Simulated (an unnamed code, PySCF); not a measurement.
System: C₄H₆ (charge 0, singlet). SMILES: C1[C@H]2C[C@@H]12
Geometry: optimised at B3LYP-D3(BJ)/def2-TZVP (unnamed code).

Property: atomisation energy, in kcal/mol. Conventions: LANL2DZ all-electron up to Ne; 6-311+G** with 5d; dispersion terms only where a functional's name holds one; spin-orbit terms left out; non-relativistic; open shells spin-unrestricted; atomisation electronic, to ground-state atoms; six Cartesian d functions in 6-31G* and its kin unless marked 5d; frozen cores in correlated levels. CBS marks a two-point X^-3 extrapolation of the correlation energy; Hartree-Fock from the larger set. The bracket is a focal-point correction in the basis named. Ab initio and DFT rows: single points at B3LYP-D3(BJ) geometries (unnamed code).

Coupled cluster (unnamed code) is a level with limits of its own, used here on species with T1 under 0.025 (0.045 for open shells) and stable references: RI-MP2/CBS(cc-pVTZ,cc-pVQZ)+[CCSD(T)-MP2]/cc-pVTZ.

Value to compare with, RI-MP2/CBS(cc-pVTZ,cc-pVQZ)+[CCSD(T)-MP2]/cc-pVTZ (unnamed code): 983.7 kcal/mol.

```tsv
level	program	atomisation energy (kcal/mol)	difference
HF/LANL2DZ	unnamed code	672.6	-311.1
HF/6-311+G**	unnamed code	722.6	-261.1
PBE/6-31G*	unnamed code	1015.4	31.7
B3LYP/6-31G*	unnamed code	979.6	-4.1
B3LYP/6-311+G**	unnamed code	972.0	-11.7
PBE0/6-31G*	unnamed code	999.5	15.8
MP2/LANL2DZ	unnamed code	826.8	-156.9
r2SCAN-D4/def2-TZVPD	unnamed code + dftd4	990.2	6.5
B3LYP-D3(BJ)/def2-TZVPD	unnamed code + dftd3	983.9	0.2
M06-2X/def2-TZVPD	PySCF	990.6	6.9
```

Among the 7 habitual levels, HF/LANL2DZ lies farthest from RI-MP2/CBS(cc-pVTZ,cc-pVQZ)+[CCSD(T)-MP2]/cc-pVTZ (unnamed code) (-311.1 kcal/mol) and B3LYP/6-31G* nearest (-4.1); 2 of 7 lie above it, and their mean absolute difference is 113.2 kcal/mol, the median 31.7. One case shows no general order.

The levels are drawn from those run, B3LYP/6-31G* more often than the rest, none by its result; runs whose electronic state is in doubt are left out.
